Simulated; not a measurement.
Born–Oppenheimer molecular dynamics of C₂H₃S (6 atoms, charge 1, multiplicity 1). It starts from a relaxed structure.

Method: RKS revPBE-D4/def2-SVP.

```
ensemble        : NVT, Nosé–Hoover chain
time step       : 0.5 fs
steps asked     : 250
set temperature : 300 K
thermostat      : time constant 100 fs, chain length 3 (defaults)
seed            : 237494
```

Frames 2.5 fs apart, positions in Å, forces in eV/Å.

Velocities at 75.0 fs (Å/ps):

```
C -3.13 -0.43 0.34
C 2.79 -0.59 0.42
S -0.31 -0.37 0.24
H 3.60 4.47 6.22
H 18.12 2.53 -12.44
H -7.60 16.80 -10.51
```

```xyz
6
Properties=species:S:1:pos:R:3:forces:R:3 time_fs=75.0 energy_less_start_eV=0.115 T=125
C -0.751 0.306 -0.729 0.13 -0.61 0.97
C 0.051 0.012 0.272 -0.04 0.63 -0.02
S 0.926 -0.183 1.655 -0.54 0.15 -1.18
H -1.634 -0.329 -0.924 -0.08 -0.50 0.05
H -0.739 1.148 -1.435 0.51 0.51 0.04
H 1.977 -0.842 1.049 0.02 -0.17 0.14
6
Properties=species:S:1:pos:R:3:forces:R:3 time_fs=77.5 energy_less_start_eV=0.113 T=133
C -0.758 0.305 -0.726 0.78 0.19 0.61
C 0.058 0.012 0.272 -0.45 0.70 -0.31
S 0.924 -0.184 1.655 -0.66 0.34 -0.94
H -1.631 -0.335 -0.908 -0.27 -0.52 -0.08
H -0.680 1.162 -1.459 0.25 -0.30 0.67
H 1.962 -0.807 1.026 0.34 -0.41 0.06
6
Properties=species:S:1:pos:R:3:forces:R:3 time_fs=80.0 energy_less_start_eV=0.093 T=175
C -0.762 0.303 -0.720 0.49 -0.13 0.36
C 0.062 0.015 0.272 -0.54 0.58 -0.21
S 0.922 -0.184 1.652 -0.40 0.28 -0.92
H -1.641 -0.369 -0.897 0.29 0.09 -0.08
H -0.606 1.161 -1.446 -0.08 -0.45 0.66
H 1.965 -0.796 1.008 0.23 -0.36 0.18
6
Properties=species:S:1:pos:R:3:forces:R:3 time_fs=82.5 energy_less_start_eV=0.081 T=203
C -0.762 0.301 -0.711 0.14 -0.91 0.56
C 0.064 0.022 0.270 -0.33 0.30 0.23
S 0.919 -0.183 1.648 0.04 0.10 -1.01
H -1.635 -0.399 -0.890 0.52 0.45 -0.11
H -0.535 1.137 -1.397 -0.24 0.21 -0.05
H 1.981 -0.805 1.000 -0.13 -0.15 0.38
6
Properties=species:S:1:pos:R:3:forces:R:3 time_fs=85.0 energy_less_start_eV=0.088 T=193
C -0.763 0.294 -0.700 0.35 -0.67 0.44
C 0.065 0.030 0.270 0.06 -0.07 0.80
S 0.915 -0.183 1.642 0.28 0.03 -0.86
H -1.601 -0.406 -0.891 -0.05 0.14 -0.28
H -0.476 1.125 -1.349 -0.32 0.59 -0.49
H 1.991 -0.824 1.014 -0.31 -0.03 0.39
6
Properties=species:S:1:pos:R:3:forces:R:3 time_fs=87.5 energy_less_start_eV=0.092 T=189
C -0.761 0.285 -0.687 0.77 0.60 -0.46
C 0.065 0.038 0.273 0.37 -0.38 1.11
S 0.912 -0.182 1.635 0.24 0.14 -0.29
H -1.571 -0.406 -0.908 -0.63 -0.27 -0.41
H -0.438 1.142 -1.325 -0.60 0.01 -0.12
H 1.983 -0.845 1.050 -0.15 -0.09 0.17
6
Properties=species:S:1:pos:R:3:forces:R:3 time_fs=90.0 energy_less_start_eV=0.087 T=204
C -0.755 0.278 -0.676 0.16 0.76 -1.28
C 0.067 0.044 0.282 0.32 -0.56 0.84
S 0.910 -0.181 1.627 0.18 0.29 0.57
H -1.572 -0.417 -0.949 -0.12 0.13 -0.14
H -0.435 1.161 -1.310 -0.68 -0.38 0.14
H 1.968 -0.874 1.096 0.14 -0.23 -0.13
6
Properties=species:S:1:pos:R:3:forces:R:3 time_fs=92.5 energy_less_start_eV=0.086 T=212
C -0.749 0.274 -0.671 -0.51 0.04 -1.24
C 0.071 0.048 0.295 -0.21 -0.56 -0.06
S 0.908 -0.179 1.619 0.49 0.20 1.39
H -1.580 -0.420 -0.997 0.47 0.51 0.27
H -0.470 1.161 -1.287 -0.41 -0.01 -0.10
H 1.959 -0.915 1.136 0.17 -0.19 -0.25
6
Properties=species:S:1:pos:R:3:forces:R:3 time_fs=95.0 energy_less_start_eV=0.097 T=196
C -0.745 0.271 -0.672 -0.20 -0.15 -0.53
C 0.074 0.048 0.308 -0.90 -0.41 -1.18
S 0.907 -0.178 1.615 1.08 -0.17 1.94
H -1.565 -0.398 -1.032 0.18 0.12 0.34
H -0.531 1.162 -1.272 -0.05 0.50 -0.38
H 1.958 -0.967 1.162 -0.12 0.11 -0.19
6
Properties=species:S:1:pos:R:3:forces:R:3 time_fs=97.5 energy_less_start_eV=0.126 T=145
C -0.742 0.267 -0.675 0.54 0.84 -0.28
C 0.072 0.047 0.315 -1.19 -0.26 -1.76
S 0.908 -0.176 1.613 1.38 -0.47 2.10
H -1.541 -0.369 -1.049 -0.55 -0.61 0.13
H -0.597 1.189 -1.275 0.13 0.14 -0.06
H 1.951 -1.013 1.177 -0.31 0.37 -0.14
6
Properties=species:S:1:pos:R:3:forces:R:3 time_fs=100.0 energy_less_start_eV=0.121 T=157
C -0.736 0.268 -0.681 -0.01 1.24 -0.83
C 0.065 0.044 0.314 -0.78 -0.24 -1.37
S 0.911 -0.175 1.616 1.06 -0.45 1.82
H -1.544 -0.372 -1.056 -0.31 -0.48 0.25
H -0.656 1.222 -1.282 0.26 -0.45 0.31
H 1.927 -1.039 1.182 -0.21 0.37 -0.19
6
Properties=species:S:1:pos:R:3:forces:R:3 time_fs=102.5 energy_less_start_eV=0.093 T=216
C -0.731 0.274 -0.691 -1.21 0.43 -1.16
C 0.053 0.040 0.306 0.01 -0.28 -0.39
S 0.917 -0.175 1.622 0.25 -0.15 1.22
H -1.564 -0.402 -1.047 0.45 0.17 0.50
H -0.700 1.234 -1.273 0.35 -0.31 0.14
H 1.891 -1.044 1.177 0.14 0.13 -0.30
```

Of the whole run (125 fs, mean temperature of the second half 196 K): The conserved energy stayed within 0.091 meV per atom of its start (net change 0.087 meV per atom), so the integration is sound. The mean temperature of the second half is 35 % below the set value. A run of 0.12 ps of so small a system gives no equilibrium averages. Limits of this set-up: the dipole of an ion depends on the origin.

Run time: 11 min on 1 CPU thread of a shared host.
